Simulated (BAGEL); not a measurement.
**SClO2F (sulfuryl chloride fluoride) at HF/3-21G (density fitting with qzvpp-jkfit)**

What is the energy change on altering one bond length of SClO2F (sulfuryl chloride fluoride) at HF/3-21G (density fitting with qzvpp-jkfit)? 

Program for the calculation: BAGEL 1.2.2.

## (1) Starting point

SClO2F has 5 atoms, charge 0, and is taken as a singlet. As SMILES, `O=S(=O)(F)Cl`. Geometry: relaxed at GFN2-xTB.

Bond lengths: O1–S2 1.409 Å, S2–O3 1.410 Å, S2–F4 1.624 Å, S2–Cl5 2.019 Å. Angles: O1–S2–O3 122.9°, O1–S2–F4 106.9°, O1–S2–Cl5 109.9°, O3–S2–F4 106.9°, O3–S2–Cl5 109.8°, F4–S2–Cl5 97.1°.

## (2) The energy at HF/3-21G (density fitting with qzvpp-jkfit)

The input, hf.json:

```json
{ "bagel" : [

{
  "title" : "molecule",
  "basis" : "3-21g",
  "df_basis" : "qzvpp-jkfit",
  "angstrom" : "true",
  "geometry" : [
    { "atom" : "O", "xyz" : [   -0.106320,   -0.174430,    1.511240 ] },
    { "atom" : "S", "xyz" : [    0.117000,   -0.138330,    0.120060 ] },
    { "atom" : "O", "xyz" : [    1.169750,   -0.836360,   -0.505500 ] },
    { "atom" : "F", "xyz" : [   -1.260200,   -0.622100,   -0.592560 ] },
    { "atom" : "Cl", "xyz" : [    0.079760,    1.771230,   -0.533250 ] }
  ]
},
{
  "title" : "hf"
},
{
  "title" : "print",
  "file" : "orbitals.molden",
  "orbitals" : "true"
}

]}
```

The run is started by

```console
$ BAGEL_NUM_THREADS=1 BAGEL hf.json > hf.out
```

Standard output:

```text
* using 1 threads per process

  ===============================================================
  ===============================================================

  *** Geometry ***

  { "atom" : "O", "xyz" : [     -0.200916,     -0.329625,      2.855830 ] },
  { "atom" : "S", "xyz" : [      0.221098,     -0.261406,      0.226881 ] },
  { "atom" : "O", "xyz" : [      2.210507,     -1.580491,     -0.955257 ] },
  { "atom" : "F", "xyz" : [     -2.381433,     -1.175599,     -1.119776 ] },
  { "atom" : "Cl", "xyz" : [      0.150725,      3.347140,     -1.007696 ] },

  Number of auxiliary basis functions:      487

  Since a DF basis is specified, we compute 2- and 3-index integrals:
    o Being stored without compression. Storage requirement is 0.011 GB

  Number of basis functions:       53
  Number of electrons      :       58

    * METHOD: MOLECULE                             0.17

  *** RHF ***

  === Nuclear Repulsion ===
   339.6406195015

      * DIIS with orbital gradients will be used.

  === RHF iteration (3-21g) ===
      0      -1099.99039849          0.03275431           0.05
      1      -1100.20326072          0.02093634           0.05
      2      -1100.31441100          0.00193362           0.05
      3      -1100.31579279          0.00070154           0.05
      4      -1100.31609261          0.00021206           0.05
      5      -1100.31611958          0.00005791           0.05
      6      -1100.31612205          0.00001786           0.05
      7      -1100.31612237          0.00000546           0.05
      8      -1100.31612239          0.00000258           0.04
      9      -1100.31612240          0.00000105           0.04
     10      -1100.31612240          0.00000037           0.04
     11      -1100.31612240          0.00000017           0.04
     12      -1100.31612240          0.00000007           0.04
     13      -1100.31612240          0.00000002           0.04
     14      -1100.31612240          0.00000001           0.04
    * SCF iteration converged.

    * Permanent dipole moment:
           (    0.138387,    -0.483890,     0.244656) a.u.

    * METHOD: HF                                   0.80

    * METHOD: PRINT                                0.01

  ===============================================================
```

Run time: 1.1 s. Hardware: 1 thread of Arm Neoverse V1, shared host.

## (3) The distorted shape

The input, input.json:

```json
{ "bagel" : [

{
  "title" : "molecule",
  "basis" : "3-21g",
  "df_basis" : "qzvpp-jkfit",
  "angstrom" : "true",
  "geometry" : [
    { "atom" : "O", "xyz" : [       0.582248,       0.067444,       1.867533 ] },
    { "atom" : "S", "xyz" : [       0.805568,       0.103544,       0.476353 ] },
    { "atom" : "O", "xyz" : [       1.858318,      -0.594486,      -0.149207 ] },
    { "atom" : "F", "xyz" : [      -1.260200,      -0.622100,      -0.592560 ] },
    { "atom" : "Cl", "xyz" : [       0.768328,       2.013104,      -0.176957 ] }
  ]
},

{ "title" : "hf", "charge" : 0 },

{ "title" : "print", "file" : "orbitals.molden", "orbitals" : "true" }

]}
```

The run is started by

```console
$ BAGEL_NUM_THREADS=1 BAGEL input.json > input.out
```

Standard output:

```text
* using 1 threads per process

  ===============================================================
  ===============================================================

  *** Geometry ***

  { "atom" : "O", "xyz" : [      1.100289,      0.127451,      3.529126 ] },
  { "atom" : "S", "xyz" : [      1.522303,      0.195670,      0.900177 ] },
  { "atom" : "O", "xyz" : [      3.511712,     -1.123416,     -0.281960 ] },
  { "atom" : "F", "xyz" : [     -2.381433,     -1.175599,     -1.119776 ] },
  { "atom" : "Cl", "xyz" : [      1.451929,      3.804215,     -0.334400 ] },

  Number of auxiliary basis functions:      487

  Since a DF basis is specified, we compute 2- and 3-index integrals:
    o Being stored without compression. Storage requirement is 0.011 GB

  Number of basis functions:       53
  Number of electrons      :       58

    * METHOD: MOLECULE                             0.17

  *** RHF ***

  === Nuclear Repulsion ===
   311.6238537053

      * DIIS with orbital gradients will be used.

  === RHF iteration (3-21g) ===
      0      -1099.74439509          0.03538031           0.05
      1      -1099.79631767          0.03484904           0.04
      2      -1100.16139309          0.00824642           0.04
      3      -1100.18249119          0.00195055           0.04
      4      -1100.18398397          0.00071983           0.05
      5      -1100.18424216          0.00028830           0.04
      6      -1100.18428350          0.00006241           0.05
      7      -1100.18428769          0.00003241           0.05
      8      -1100.18428945          0.00001336           0.05
      9      -1100.18428984          0.00000862           0.04
     10      -1100.18429003          0.00000476           0.04
     11      -1100.18429009          0.00000290           0.05
     12      -1100.18429011          0.00000183           0.04
     13      -1100.18429011          0.00000065           0.05
     14      -1100.18429011          0.00000032           0.04
     15      -1100.18429011          0.00000017           0.04
     16      -1100.18429011          0.00000010           0.05
     17      -1100.18429011          0.00000006           0.05
     18      -1100.18429011          0.00000003           0.05
     19      -1100.18429011          0.00000003           0.05
     20      -1100.18429011          0.00000002           0.05
     21      -1100.18429011          0.00000001           0.05
     22      -1100.18429011          0.00000001           0.05
    * SCF iteration converged.

    * Permanent dipole moment:
           (   -0.782589,    -0.935799,    -0.189050) a.u.

    * METHOD: HF                                   1.17

    * METHOD: PRINT                                0.01

  ===============================================================
```

It took 1.5 s on 1 thread of Arm Neoverse V1, shared host.

## (4) Summary of results

Level: HF/3-21G (density fitting with qzvpp-jkfit).

| quantity | value |
| --- | --- |
| first shape: total energy | -1100.31612 Eh |
| first shape: dipole moment | 1.42 D |
| first shape: HOMO energy | -14.46 eV |
| first shape: LUMO energy | 0.31 eV |
| first shape: HOMO–LUMO gap | 14.78 eV |
| distorted shape: total energy | -1100.18429 Eh |
| distorted shape: dipole moment | 3.14 D |
| distorted shape: HOMO energy | -12.18 eV |
| distorted shape: LUMO energy | -3.02 eV |
| distorted shape: HOMO–LUMO gap | 9.16 eV |
| energy change with the S2–F4 bond stretched from 1.624 to 2.436 Å | 3.587 eV |

One bond (distorted shape) is far stretched, which a spin-restricted single reference describes badly; a broken-symmetry solution may lie lower. With the S2–F4 bond stretched from 1.624 to 2.436 Å the energy rises by 3.59 eV (346 kJ/mol). The first shape isn't relaxed at this level, so the change isn't measured from a minimum. A restricted reference can't describe the breaking bond well at this length.
